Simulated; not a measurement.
Reaction: CH3S- (SMILES C[S-]) → CH3S- (SMILES [CH2-]S)
Each species at its own B3LYP-D3(BJ)/def2-TZVP minimum.

Total energies in hartree. Open shells are spin-unrestricted; no spin-orbit coupling. Cores are frozen in correlated methods. No relativity.

```tsv
species	HF/aug-cc-pV(T+d)Z	CCSD(T)/aug-cc-pV(T+d)Z	HF/aug-cc-pV(Q+d)Z	CCSD(T)/aug-cc-pV(Q+d)Z	CCSD(T)/aug-cc-pV(D+d)Z	CCSDT(Q)/aug-cc-pV(D+d)Z
1: CH3S- (SMILES C[S-])	-437.17668	-437.60152	-437.18192	-437.62748	-437.50831	-437.50990
2: CH3S- (SMILES [CH2-]S)	-437.10327	-437.53695	-437.10887	-437.56297	-437.44315	-437.44500
```

Task: Work out the isomerisation energy (enthalpy at 298 K, B3LYP-D3(BJ) rigid-rotor harmonic-oscillator terms) in kcal/mol: take Hartree-Fock from aug-cc-pV(Q+d)Z, extrapolate the CCSD(T) correlation energy as X^-3 (X = 3, 4), and add CCSDT(Q) - CCSD(T) in aug-cc-pV(D+d)Z. The further terms named in the bracket sum to -0.00482 hartree. 1 hartree = 627.51 kcal/mol.

Result: 
Species 1: correlation (64·(-0.44556) - 27·(-0.42484))/37 = -0.46068; step -0.00159; E1 = -437.18192 + (-0.46068) + (-0.00159) = -437.64419
Species 2: correlation (64·(-0.45410) - 27·(-0.43368))/37 = -0.46900; step -0.00185; E2 = -437.10887 + (-0.46900) + (-0.00185) = -437.57972
-1·E1 +1·E2 -0.00482 = 0.05965 hartree = 37.4 kcal/mol.
